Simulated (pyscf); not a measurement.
Elementary routes open to SiH₃• (SMILES [SiH3]) + H₂O (SMILES O) in the gas phase (doublet surface):
A. HO–SiH₃ (SMILES O[SiH3]) + H• (SMILES [H]) (H–Si, H–O broken; O–Si, H–Si formed: water's H moves to Si, which loses one of its own)
B. HO–SiH₂• (SMILES O[SiH2]) + H₂ (SMILES [H][H]) (H–Si, H–O broken; O–Si, H–H formed)

Structures and frequencies: ωB97X-D3(BJ)/def2-SVP in PySCF.

Problem. Rank the routes by free-energy barrier at 600 K, lowest first, for ωB97M-D3(BJ)/def2-TZVP energies (ideal gas, 1 atm, RRHO with modes under 100 cm⁻¹ raised to 100, one conformer, R ln 2 for chiral ones without a mode under 150 cm⁻¹).

Solution. A (39.2 kcal/mol), B (46.2 kcal/mol)

Route A is the fastest of these, ahead of the next by 7.0 kcal/mol. The most stable products are those of B (ΔG = -15.6 kcal/mol), whose barrier is 7.0 kcal/mol higher: the kinetic and the thermodynamic product differ. At 1200 K A is still the fastest. Only these routes are compared; each barrier is that of the saddle found, and lower ones may exist.
